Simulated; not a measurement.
# Relative stability

Two relaxed structures of C3H6N (charge +1), closed shell (PBE0-D4/def2-TZVP; forces vanish, vibrations not checked).

A:

```json
{"atom": "C1", "x (Å)": "-1.0220", "y (Å)": "1.5438", "z (Å)": "-0.9033"}
{"atom": "C2", "x (Å)": "-0.5724", "y (Å)": "0.4007", "z (Å)": "-0.4961"}
{"atom": "C3", "x (Å)": "-0.1511", "y (Å)": "-0.7651", "z (Å)": "-0.1126"}
{"atom": "N4", "x (Å)": "0.9718", "y (Å)": "-0.8664", "z (Å)": "0.8463"}
{"atom": "H5", "x (Å)": "-0.6145", "y (Å)": "2.0208", "z (Å)": "-1.7900"}
{"atom": "H6", "x (Å)": "-1.8224", "y (Å)": "2.0508", "z (Å)": "-0.3721"}
{"atom": "H7", "x (Å)": "-0.5458", "y (Å)": "-1.7219", "z (Å)": "-0.4288"}
{"atom": "H8", "x (Å)": "1.7636", "y (Å)": "-1.3792", "z (Å)": "0.4465"}
{"atom": "H9", "x (Å)": "1.3010", "y (Å)": "0.0668", "z (Å)": "1.1053"}
{"atom": "H10", "x (Å)": "0.6918", "y (Å)": "-1.3503", "z (Å)": "1.7049"}
```

B:

```xyz
10
angstrom
C -1.0269 1.5106 -0.9071
C -0.5713 0.3867 -0.4949
C 0.9960 -0.8590 0.8668
N -0.1181 -0.7021 -0.0855
H -0.6154 1.9754 -1.7998
H -1.8325 2.0062 -0.3707
H -0.5477 -1.5603 -0.4328
H 1.7857 -1.4294 0.3783
H 1.3549 0.1266 1.1512
H 0.6278 -1.4002 1.7379
```

Program: an electronic-structure code. Basis: def2-TZVPP. Cores are frozen in the correlated methods. B3LYP uses VWN-RPA correlation.

Problem. Which structure is lower at CCSD(T), and by how much? (Judge from chemistry; the value comes from the calculation.)

Solution. Computed: B, by 0.075 eV (electronic energy, against the other). By their contacts, A is C₃H₆N ([CH2][C][CH][NH3]), total charge +1 and B is C₃H₆N ([CH2][C][NH][CH3]), total charge +1.

All methods give the same order:

```tsv
method	E(B) − E(A) (eV)
PBE-D4	-0.109
r2SCAN-D4	-0.120
PBE0-D4	-0.102
B3LYP-D4	-0.134
wB97M-V	-0.095
HF	-0.230
MP2	-0.050
CCSD	-0.092
CCSD(T)	-0.075
```

The T1 diagnostic stays at or below 0.015.

Labels in which every atom is bracketed show which atoms are joined, not bond orders.

For scale, one of the runs: CCSD(T)/def2-TZVPP, 208 basis functions, launched by `dft run in.yaml --threads 2 --pin off --events-out ev --progress --plain --max-ram 4352MiB`. Hardware: 2 CPU threads of an Arm Neoverse V2, shared host. Wall time 78 s; peak host memory 2.9 GiB.
